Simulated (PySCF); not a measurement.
Bonds broken one at a time in the series cyclopropyl-X. All species are isolated molecules in the gas phase. One relaxed conformer stands for each flexible species; it need not be the lowest. Strings in code marks are SMILES.

Method: TPSSh-D3(BJ)/def2-TZVP (PySCF). 

```tsv
species	dipole moment (D)
radical fragment (`[CH2]C`)	0.30
whole molecule (`C1(CC1)Cl`)	1.97
whole molecule (`COC1CC1` (C–O–C–C torsion 82°))	–
radical fragment (`[NH2]`)	…
radical fragment (`N#[C]`)	1.32
radical fragment (`[SH]`)	0.88
whole molecule (`C1CC1[SeH]` (H–Se–C–C torsion 141°))	–
radical fragment (`[SeH]`)	0.57
```

**Question.** Complete the blanks.

**Answer.** 
- radical fragment (`[NH2]`), dipole moment (D): 1.92
